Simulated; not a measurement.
## A rate constant, worked out

An elementary step of C3H7Cl, singlet (C₃H₇Cl (CC(C)Cl) → C₃H₆ (C=CC) + HCl; Cl–C, C–H broken or loosened, Cl–H formed or tightened). The start structure is the reactant molecule, and the electronic barrier above it is 2.480 eV by CCSD(T) at an estimated basis limit (MP2 extrapolated from triple and quadruple zeta, plus CCSD(T) − MP2 in triple zeta). Program: an electronic-structure code. Basis: def2-TZVPP and def2-QZVPP. Cores are frozen in the correlated methods. Extrapolation: Hartree–Fock as exp(−7.88 √X), correlation as X^−2.97. Harmonic wavenumbers at PBE0-D4/def2-TZVP, in cm⁻¹:

Start: 241, 269, 323, 336, 421, 642, 911, 937, 954, 1080, 1161, 1186, 1285, 1357, 1399, 1412, 1471, 1476, 1483, 1497, 3048, 3053, 3094, 3122, 3130, 3146, 3150.

Saddle: 1301i, 148, 192, 310, 358, 416, 503, 829, 938, 955, 1032, 1037, 1205, 1252, 1295, 1369, 1421, 1444, 1477, 1492, 1653, 3010, 3126, 3142, 3186, 3213, 3243.

Problem. Work out the transition-state-theory rate constant at 600 K from these numbers alone (harmonic vibrations; rotation, path degeneracy and anharmonicity left out), and the Wigner tunnelling factor. Use 1 cm⁻¹ = 1.2398 × 10⁻⁴ eV and k_B = 8.617 × 10⁻⁵ eV/K.

Solution. Zero-point energies, half the sums: start 41584/2 cm⁻¹ = 2.5779 eV; saddle, real modes only, 38246/2 cm⁻¹ = 2.3709 eV.
Barrier with zero-point energy: 2.480 + 2.3709 − 2.5779 = 2.2730 eV.
k_BT = 0.05170 eV, so the barrier is 43.96 k_BT.
Vibrational partition functions from the zero-point level, ln q = −Σ ln(1 − exp(−hν/k_BT)): start 4.288, saddle 5.096.
k = (k_BT/h) exp(ln q‡ − ln q) exp(−E0/k_BT), with log₁₀(k_BT/h in s⁻¹) = 13.10: log₁₀ k = 13.10 + (0.808 − 43.96)/2.3026 = -5.64, so k ≈ 2 × 10^(-6) s⁻¹.
Wigner factor: 1 + (hν‡/k_BT)²/24 = 1 + (3.12)²/24 = 1.41. A change of 1 kcal/mol (0.043 eV) in the barrier would change k by a factor of 2.3 at this temperature.

No T1 diagnostic of these runs exceeds 0.023.

For scale, one of the runs: CCSD(T)/def2-TZVPP, 233 basis functions, launched by `dft run in.yaml --threads 4 --pin off --events-out ev --progress --plain --max-ram 9574MiB`. Time: 78 s of wall clock on 4 CPU threads of an Arm Neoverse V2; the host was shared. Peak host memory: 4.2 GiB.
